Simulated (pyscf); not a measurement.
A first-order saddle from PySCF, ωB97X-D3(BJ)/def2-SVP:

```xyz
10

C     -0.9609     0.1868     0.0590
Zn    -2.3584     0.9376     1.6551
H     -1.4411    -0.7915     0.0869
H     -1.3218     0.9516    -0.6288
H     -0.1024     0.3908     0.6990
H     -3.3570     1.4695     2.7836
C      0.3161    -0.5026    -1.4071
H     -0.3282    -0.8020    -2.2435
H      0.9707     0.3439    -1.6513
H      0.8552    -1.3461    -0.9573
```
Charge 0, spin multiplicity 2.

Surface: doublet, charge 0. Lowest wavenumbers (cm⁻¹): 1118i, 111, 111, 175, 236.

Task: What reaction is this the transition state of?

Result: `[CH3][ZnH]` + `[CH3]` [doublet] ⇌ `[CH3][CH3]` + `[ZnH]` [doublet], a substitution at C read from left to right: C–Zn broken and C–C formed. At ωB97M-D3(BJ)/def2-TZVP it lies +123.2 kJ/mol from the left side and +216.7 kJ/mol from the right (each side as separated species at their lowest minima found). The same reactants have a lower saddle, for methyl exchange at Zn, which gives H₃C–ZnH + CH₃• back (barrier +7.0 kJ/mol at ωB97M-D3(BJ)/def2-TZVP, against +123.2 kJ/mol here). One saddle was located; it need not be the lowest between these sides. The angle at the attacked C is 180°. Elements up to Kr have no core potential and no relativistic terms here.
